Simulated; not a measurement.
The F1–F2 bond of F2 is stretched (multiplicity 1).


Cores are frozen in the correlated methods.

Run with an electronic-structure code. Each number belongs to the level named beside it.

Energies above the point at 1.396 Å (the B3LYP-D3(BJ) bond length), FIC-MRCISD+Q on CASSCF(14,8)/cc-pVTZ (kcal/mol): 12.62 at 1.257 Å; 3.30 at 1.536 Å; 33.08 at 5.586 Å.

Take the last value as the depth D of a Morse curve D(1 − e^(−a(R − R₀)))², fit a and R₀ to the two near points, and test it at 1.885 and 2.444 Å.


With D = 33.1, both near points (counted from the curve's value at 1.396 Å) are met by a = 3.11 Å⁻¹ and R₀ = 1.412 Å, so k = 2Da² = 639 kcal/(mol Å²). The curve then gives 19.5 and 30.4 kcal/mol; the level itself gives 21.8 and 31.9, so Morse is off by -2.2 and -1.5.
